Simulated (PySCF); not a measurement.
Molecule: `NC(C)(C)C`, C₄H₁₁N.

Molfile (atoms numbered from 1):
```
C4H11N
     RDKit          3D

 16 15  0  0  0  0  0  0  0  0999 V2000
   -0.1888    0.4946   -1.3493 C   0  0  0  0  0  0  0  0  0  0  0  0
   -0.0966   -0.0447    0.0841 C   0  0  0  0  0  0  0  0  0  0  0  0
    0.7833   -1.2930    0.1107 C   0  0  0  0  0  0  0  0  0  0  0  0
    0.4938    1.0253    1.0005 C   0  0  0  0  0  0  0  0  0  0  0  0
   -1.4030   -0.4158    0.6252 N   0  0  0  0  0  0  0  0  0  0  0  0
    0.7998    0.7676   -1.7524 H   0  0  0  0  0  0  0  0  0  0  0  0
   -0.8267    1.3929   -1.3863 H   0  0  0  0  0  0  0  0  0  0  0  0
   -0.6287   -0.2601   -2.0216 H   0  0  0  0  0  0  0  0  0  0  0  0
    0.8388   -1.6966    1.1323 H   0  0  0  0  0  0  0  0  0  0  0  0
    1.8027   -1.0707   -0.2394 H   0  0  0  0  0  0  0  0  0  0  0  0
    0.3688   -2.0785   -0.5426 H   0  0  0  0  0  0  0  0  0  0  0  0
    0.5632    0.6475    2.0310 H   0  0  0  0  0  0  0  0  0  0  0  0
   -0.1421    1.9259    1.0113 H   0  0  0  0  0  0  0  0  0  0  0  0
    1.4970    1.3287    0.6646 H   0  0  0  0  0  0  0  0  0  0  0  0
   -2.0245    0.3922    0.6069 H   0  0  0  0  0  0  0  0  0  0  0  0
   -1.8374   -1.1160    0.0247 H   0  0  0  0  0  0  0  0  0  0  0  0
  1  2  1  0
  2  3  1  0
  2  4  1  0
  2  5  1  0
  1  6  1  0
  1  7  1  0
  1  8  1  0
  3  9  1  0
  3 10  1  0
  3 11  1  0
  4 12  1  0
  4 13  1  0
  4 14  1  0
  5 15  1  0
  5 16  1  0
M  END
```

Geometry PBE0-D3(BJ)/def2-SVP throughout; GIAO in PySCF, gas phase, one conformer, non-relativistic; equivalent atoms averaged; basis pcSseg-1.

Question: How do the shifts δ (against TMS, NH3 at the same level) depend on the functional? (ppm; last column core-seconds on shared hosts with different chips, so compare them loosely; the GGAs took longer than the global hybrids here, which isn't the general rule, and the cause wasn't traced)

Answer: 
```csv
functional,kind,C2,C1/C3/C4,N5,H6/H7/H8/H9/H10/H11/H12/H13/H14,H15/H16,core-s
HF,Hartree–Fock,38.9,32.1,61.5,1.00,0.24,5.5
LDA,LDA,50.5,36.1,88.2,1.15,0.32,16
PBE,GGA,49.3,34.7,80.7,1.12,0.25,22
BLYP,GGA,50.9,35.3,83.1,1.12,0.26,22
BP86,GGA,49.8,34.9,79.0,1.13,0.27,20
OPBE,GGA,46.0,32.3,71.7,1.07,0.22,20
KT2,GGA,49.4,33.9,78.1,1.13,0.32,20
KT3,GGA,48.3,32.7,74.3,1.08,0.28,19
B97-D,GGA,49.1,34.1,76.0,1.13,0.29,19
B3LYP,global hybrid,48.4,34.8,78.2,1.09,0.26,13
PBE0,global hybrid,46.3,34.1,74.4,1.07,0.25,12
mPW1PW91,global hybrid,46.3,34.0,73.7,1.07,0.25,13
WP04,global hybrid,51.4,33.2,66.8,1.03,0.39,11
B97-2,global hybrid,46.4,33.6,71.9,1.08,0.26,11
BHandHLYP,global hybrid,44.9,33.9,72.2,1.05,0.26,11
CAM-B3LYP,range-separated hybrid,46.7,34.6,76.8,1.08,0.27,15
wB97X-D,range-separated hybrid,46.1,34.3,71.6,1.08,0.26,15
LC-wPBE,range-separated hybrid,43.6,33.4,68.0,1.05,0.23,22
```

Question: Which nucleus moves most, in ppm?

Answer: N5 (amine nitrogen): from 61.5 ppm with HF to 88.2 ppm with LDA. The smallest spread is 0.14 ppm, at H6/H7/H8/H9/H10/H11/H12/H13/H14. Proton shifts span only some 12 ppm, so a few tenths of a ppm matter as much there as several ppm in carbon.

Hardware for the timed runs behind this: one thread of Arm Neoverse V1 (where recorded). Some machines were shared with other jobs.
